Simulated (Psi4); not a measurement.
**CH3NO (formamide) at BLYP/def2-TZVP**

Aim: the energy change on altering one bond length of CH3NO (formamide) at BLYP/def2-TZVP, from 2 runs. 

Program for the calculation: Psi4 1.11.

## 1. The structure to begin with

CH3NO: 6 atoms, total charge 0, spin state singlet. SMILES: `NC=O`. The shape is that of a PBE0-D4/def2-TZVP optimisation. This is one conformer, not always the lowest.

Bond lengths: N1–C2 1.351 Å, C2–O3 1.206 Å, N1–H4 1.006 Å, N1–H5 1.003 Å, C2–H6 1.107 Å. Angles: N1–C2–O3 125.0°, N1–C2–H6 112.3°, O3–C2–H6 122.7°, C2–N1–H4 119.3°, C2–N1–H5 121.3°, H4–N1–H5 119.4°.

## 2. Energy and gradient at BLYP/def2-TZVP

ch3no.json

```json
{
  "schema_name": "qcschema_input",
  "schema_version": 1,
  "molecule": {
    "schema_name": "qcschema_molecule",
    "schema_version": 2,
    "symbols": ["N", "C", "O", "H", "H", "H"],
    "geometry": [0.25647363, -1.11690373, -0.6292977, -0.25369573, 1.06132688, 0.60036599, -2.32037581, 1.70579908, 1.31249038, -1.16070758, -2.32774574, -1.00442723, 2.01966369, -1.54874394, -1.17633562, 1.4586607, 2.22626745, 0.89722307],
    "molecular_charge": 0,
    "molecular_multiplicity": 1,
    "fix_symmetry": "c1",
    "fix_com": true,
    "fix_orientation": true
  },
  "driver": "gradient",
  "model": {
    "method": "blyp",
    "basis": "def2-TZVP"
  },
  "keywords": {
    "puream": true,
    "e_convergence": 1e-09,
    "d_convergence": 1e-08,
    "scf_type": "pk",
    "dft_radial_points": 99,
    "dft_spherical_points": 590
  }
}
```

Started as:

```console
psi4 --qcschema ch3no.json -n 1 --memory 1600MB
```

stdout:

```text
[...]
  Running in c1 symmetry.
[...]
  Nuclear repulsion =   71.534479097499300
[...]
  Multiplicity = 1
[...]
  Nalpha       = 12
  Nbeta        = 12
[...]
    Number of basis functions: 111
[...]
   @RKS iter   1:  -169.52322955664016   -2.71659e-03   9.11292e-03 ADIIS/DIIS
[...]
   @RKS iter  12:  -169.92933218468082   -1.02318e-12   1.67875e-09 DIIS
[...]
    Orbital Energies [Eh]
    ---------------------
    Doubly Occupied:
       1A    -18.744313     2A    -14.037479     3A    -10.002968
       4A     -0.948918     5A     -0.833636     6A     -0.569083
       7A     -0.508963     8A     -0.431640     9A     -0.364243
      10A     -0.363687    11A     -0.243105    12A     -0.216042
[...]
  @RKS Final Energy:  -169.92933218468082
   => Energetics <=
    Nuclear Repulsion Energy =             71.5344790974993003
    One-Electron Energy =                -372.5589059939894696
    Two-Electron Energy =                 153.1273440961645633
    DFT Exchange-Correlation Energy =     -22.0322493843551932
    Empirical Dispersion Energy =           0.0000000000000000
    VV10 Nonlocal Energy =                  0.0000000000000000
    Total Energy =                       -169.9293321846808169
[...]
 Multipole Moments:
 ------------------------------------------------------------------------------------
     Multipole            Electronic (a.u.)      Nuclear  (a.u.)        Total (a.u.)
 ------------------------------------------------------------------------------------
 L = 1.  Multiply by 2.5417464519 to convert [e a0] to [Debye]
 Dipole X            :         17.0495299          -15.9722486            1.0772813
 Dipole Y            :        -11.3916561           10.5458056           -0.8458505
 Dipole Z            :         -9.0514264            8.4134953           -0.6379311
 Magnitude           :                                                    1.5109448
[...]
  -Total Gradient:
     Atom            X                  Y                   Z
    ------   -----------------  -----------------  -----------------
       1       -0.002370255449     0.006385650271     0.003761047541
       2       -0.015459369495    -0.003560018403     0.000952722719
       3        0.024642568881    -0.008316017158    -0.008822054988
       4        0.005511072057     0.005473184516     0.001856967085
       5       -0.007648520324     0.002470731275     0.002682046954
       6       -0.004667397113    -0.002456667506    -0.000433825995
[...]
```

The result, in JSON:

```text
{
 "driver": "gradient",
 "model": {
  "method": "blyp",
  "basis": "def2-TZVP"
 },
 "success": true,
 "return_result": [-0.0023702554488817355, 0.006385650271412821, 0.003761047540872629, -0.015459369495482655, -0.0035600184025508935, 0.0009527227192806381, 0.024642568881067528, -0.008316017157975586, -0.008822054988071176, 0.005511072057498151, 0.005473184515536883, 0.0018569670845078046, -0.00764852032441754, 0.0024707312750869015, 0.0026820469539888397, -0.004667397113322508, -0.002456667505921939, -0.00043382599472919364],
 "properties": {
  "calcinfo_nbasis": 111,
  "calcinfo_nmo": 111,
  "calcinfo_nalpha": 12,
  "calcinfo_nbeta": 12,
  "calcinfo_natom": 6,
  "nuclear_repulsion_energy": 71.5344790974993,
  "return_energy": -169.92933218468082,
  "return_gradient": [-0.0023702554488817355, 0.006385650271412821, 0.003761047540872629, -0.015459369495482655, -0.0035600184025508935, 0.0009527227192806381, 0.024642568881067528, -0.008316017157975586, -0.008822054988071176, 0.005511072057498151, 0.005473184515536883, 0.0018569670845078046, -0.00764852032441754, 0.0024707312750869015, 0.0026820469539888397, -0.004667397113322508, -0.002456667505921939, -0.00043382599472919364],
  "scf_one_electron_energy": -372.55890599398947,
  "scf_two_electron_energy": 153.12734409616456,
  "scf_xc_energy": -22.032249384355193,
  "scf_dipole_moment": [1.0772812973775991, -0.8458505180203204, -0.637931088919407],
  "scf_total_energy": -169.92933218468082,
  "scf_total_gradient": [-0.0023702554488817355, 0.006385650271412821, 0.003761047540872629, -0.015459369495482655, -0.0035600184025508935, 0.0009527227192806381, 0.024642568881067528, -0.008316017157975586, -0.008822054988071176, 0.005511072057498151, 0.005473184515536883, 0.0018569670845078046, -0.00764852032441754, 0.0024707312750869015, 0.0026820469539888397, -0.004667397113322508, -0.002456667505921939, -0.00043382599472919364],
  "scf_iterations": 12
 }
}
```

Wall time 31 s (1 thread of Intel Xeon at 2.70GHz, shared host); peak memory 0.63 GiB.

## 3. The distorted shape, same level

job.inp

```
memory 1.6 GB

molecule {
  0 1
  N
  C 1 1.350909
  O 2 1.205971 1 124.96241
  H 1 2.213599 2 119.30457 3 0.02424
  H 1 1.003286 2 121.27719 3 179.96679
  H 2 1.107154 3 122.7117 1 -179.99562
  units angstrom
  symmetry c1
  no_reorient
  no_com
}

set {
  reference            rks
  puream               true
  e_convergence        1e-09
  d_convergence        1e-08
  scf_type             pk
  dft_radial_points    99
  dft_spherical_points 590
}

e, wfn = gradient('blyp/def2-TZVP', return_wfn=True)
oeprop(wfn, 'QUADRUPOLE', 'MULLIKEN_CHARGES', 'WIBERG_LOWDIN_INDICES')
```

Started as:

```console
psi4 job.inp job.out -n 1
```

job.out:

```text
[...]
  Running in c1 symmetry.
[...]
  Nuclear repulsion =   68.452127848344531
[...]
  Multiplicity = 1
[...]
  Nalpha       = 12
  Nbeta        = 12
[...]
    Number of basis functions: 111
[...]
   @RKS iter   1:  -169.06592269050185    2.31247e-01   1.01042e-02 ADIIS/DIIS
[...]
   @RKS iter  19:  -169.75464544495998   -5.65592e-12   3.03726e-09 DIIS
[...]
    Orbital Energies [Eh]
    ---------------------
    Doubly Occupied:
       1A    -18.771315     2A    -14.045644     3A    -10.016637
       4A     -0.965036     5A     -0.805250     6A     -0.544271
       7A     -0.490848     8A     -0.391503     9A     -0.369816
      10A     -0.301968    11A     -0.241509    12A     -0.234775
[...]
  @RKS Final Energy:  -169.75464544495998
   => Energetics <=
    Nuclear Repulsion Energy =             68.4521278483445315
    One-Electron Energy =                -366.3596913771385744
    Two-Electron Energy =                 149.9722650150980314
    DFT Exchange-Correlation Energy =     -21.8193469312639508
    Empirical Dispersion Energy =           0.0000000000000000
    VV10 Nonlocal Energy =                  0.0000000000000000
    Total Energy =                       -169.7546454449599764
[...]
  -Total Gradient:
     Atom            X                  Y                   Z
    ------   -----------------  -----------------  -----------------
       1       -0.000009598729     0.024630723194     0.007627741681
       2        0.000019015234     0.018747727067     0.042366181963
       3       -0.000004940572     0.016024083604    -0.036917873215
       4       -0.000013558854    -0.039468257991    -0.024905100698
       5        0.000013800619    -0.012781133072     0.011361562644
       6       -0.000004712686    -0.007162322754     0.000475906771
[...]
 Multipole Moments:
 ------------------------------------------------------------------------------------
     Multipole            Electronic (a.u.)      Nuclear  (a.u.)        Total (a.u.)
 ------------------------------------------------------------------------------------
 L = 1.  Multiply by 2.5417464519 to convert [e a0] to [Debye]
 Dipole X            :          0.0005769           -0.0010865           -0.0005095
 Dipole Y            :         -0.0526707            0.9408490            0.8881783
 Dipole Z            :          2.1347776           -2.8990356           -0.7642580
 Magnitude           :                                                    1.1717301
 L = 2.  Multiply by 1.3450342976 to convert [e a0^2] to [Debye ang]
 Quadrupole XX       :        -14.6856035            0.0000031          -14.6856004
 Quadrupole XY       :         -0.0028706            0.0028547           -0.0000158
[...]
  Mulliken Charges: (a.u.)
   Center  Symbol    Alpha    Beta     Spin     Total
       1     N     3.66312  3.66312  0.00000 -0.32623
       2     C     2.92956  2.92956  0.00000  0.14089
       3     O     4.11789  4.11789  0.00000 -0.23577
       4     H     0.44616  0.44616  0.00000  0.10767
       5     H     0.39707  0.39707  0.00000  0.20585
       6     H     0.44620  0.44620  0.00000  0.10759
   Total alpha = 12.00000, Total beta = 12.00000, Total charge = -0.00000
  Wiberg Bond Indices using Orthogonal Lowdin Orbitals:
[...]
```

It took 41 s on 1 thread of Intel Xeon at 2.70GHz, shared host; peak memory 0.64 GiB.

## 4. Results

Level: BLYP/def2-TZVP.

| quantity | value |
| --- | --- |
| first shape: total energy | -169.92933 Eh |
| first shape: dipole moment | 3.84 D |
| first shape: HOMO energy | -5.88 eV |
| first shape: LUMO energy | -0.45 eV |
| first shape: HOMO–LUMO gap | 5.43 eV |
| first shape: largest force on an atom | 1.412 eV/Å |
| distorted shape: total energy | -169.75465 Eh |
| distorted shape: dipole moment | 2.98 D |
| distorted shape: HOMO energy | -6.39 eV |
| distorted shape: LUMO energy | -5.46 eV |
| distorted shape: HOMO–LUMO gap | 0.93 eV |
| distorted shape: largest force on an atom | 2.400 eV/Å |
| energy change with the N1–H4 bond stretched from 1.006 to 2.214 Å | 4.753 eV |

In words: One bond (distorted shape) is far stretched, which a spin-restricted single reference describes badly; a broken-symmetry solution may lie lower. With the N1–H4 bond stretched from 1.006 to 2.214 Å the energy rises by 4.75 eV (459 kJ/mol). The first shape isn't relaxed at this level, so the change isn't measured from a minimum. A restricted reference can't describe the breaking bond well at this length. The largest force (first shape) is 1.41 eV/Å: the shape isn't a stationary point for this species at this level. Mulliken charges (distorted shape) run from -0.33 on N1 to +0.21 on H5.
